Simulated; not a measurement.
Input for the program: R-CCSD(T)/aug-cc-pV(Q+d)Z on Cl2, 2S+1 = 1, a spin state set in the input, which need not be the lowest, a point of a bond scan (R = 1.990 Å). Files ending in .json are basis or fitting sets from the Basis Set Exchange.

Input:
```yaml
crystal:
  periodic: [false, false, false]
  atoms:
    - {symbol: Cl, position_ang: [0.00000000, 0.00000000, 0.00000000]}
    - {symbol: Cl, position_ang: [0.00000000, 0.00000000, 1.99014200]}
basis:
  gaussian:
    orbitals: aug-cc-pV_Q+d_Z.json
    pivot_positions_ang: [[0.00000000, 0.00000000, 0.00000000], [0.00000000, 0.00000000, 1.99014200]]
magnetization: {spin_polarized: false}
correlation: {method: ccsd_t, electrons: outside_noble_gas}
output: {orbitals: {seedname: ./end}}
```

Problem. What total energy does the run end on?

Solution. -919.4833 hartree (reference determinant -919.0091, T1 diagnostic 0.009).

Problem. How many basis functions does it have, and what does it roughly cost on one machine?

Solution. 178 functions; very roughly 21 core-seconds.
